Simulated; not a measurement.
Bond length: B3LYP/6-31G* against CCSD(T) for 8 species with C–H bonds (Å; each level at its own relaxed geometries; where no basis is named, def2-TZVP; correlated levels with the program's default frozen cores; DFT functionals carry a dispersion term only where D3 is named; B3LYP without a tag has the VWN-RPA local term).

```json
[
 {"species": "CH2Si, bonds 2 C–H, 1 C–Si (C2v), singlet", "quantity": "mean C–H bond", "B3LYP/6-31G*": "1.093", "CCSD(T)": "1.092", "B3LYP/6-31G* − CCSD(T)": "+0.001"},
 {"species": "[HC≡NH]+, singlet", "quantity": "mean C–H bond", "B3LYP/6-31G*": "1.085", "CCSD(T)": "1.083", "B3LYP/6-31G* − CCSD(T)": "+0.002"},
 {"species": "CH4Si (silene, H2C=SiH2), singlet", "quantity": "mean C–H bond", "B3LYP/6-31G*": "1.086", "CCSD(T)": "1.086", "B3LYP/6-31G* − CCSD(T)": "0.000"},
 {"species": "[CH2F]+, singlet", "quantity": "mean C–H bond", "B3LYP/6-31G*": "1.097", "CCSD(T)": "1.096", "B3LYP/6-31G* − CCSD(T)": "+0.001"},
 {"species": "methanol, singlet", "quantity": "mean C–H bond", "B3LYP/6-31G*": "1.099", "CCSD(T)": "1.095", "B3LYP/6-31G* − CCSD(T)": "+0.004"},
 {"species": "[CH3]+, singlet", "quantity": "mean C–H bond", "B3LYP/6-31G*": "1.095", "CCSD(T)": "1.093", "B3LYP/6-31G* − CCSD(T)": "+0.002"},
 {"species": "[Mg(Me)]+, singlet", "quantity": "mean C–H bond", "B3LYP/6-31G*": "1.092", "CCSD(T)": "1.091", "B3LYP/6-31G* − CCSD(T)": "+0.001"},
 {"species": "CHCl, singlet", "quantity": "mean C–H bond", "B3LYP/6-31G*": "1.118", "CCSD(T)": "1.113", "B3LYP/6-31G* − CCSD(T)": "+0.005"}
]
```

Over these rows B3LYP/6-31G* lies above CCSD(T) in 7 and below it in 0. Mean signed difference +0.002 Å (median +0.002), mean absolute 0.002 Å. Range: +0.000 (CH4Si, singlet) to +0.005 (CHCl, singlet); nearest: CH4Si, singlet.

CCSD(T) is a level with limits of its own, so these are differences from it and not errors. How the rows were picked: each rests on the lowest structure that CCSD(T) found for a species, here main-group singlets alone whose bonds of this kind lie within 0.06 Å of each other, and only if it has the bonds drawn (isomer and cluster sets apart). 27 such values of this class stand on points that pass the checks (modes over 15 cm⁻¹, clear bonding, no singlet with degenerate open orbitals and, where defined, T1 under 0.022 for singlets or 0.03 for open shells and <S²> within 0.1 of the pure value); d metals and atoms beyond krypton are not taken. For 27 of them B3LYP/6-31G* reaches like points (same bonds, angles within 12°, torsions within 30°, angle sums at three-coordinate atoms within 8°) that pass too. These 8, one a species, are a random draw from those not tabulated elsewhere. Differences are taken before rounding.

CH2Si, bonds 2 C–H, 1 C–Si (C2v), singlet, CH4Si, singlet, [Mg(Me)]+, singlet, CHCl, singlet: The log notes that the restricted HF determinant, a minimum among restricted ones, is lowered by spin polarisation, as is common in HF with low-lying triplets, stretched bonds or diradicals.
CHCl, singlet: The multiplicity was held at 1; other spin states were not compared, and one may lie lower.
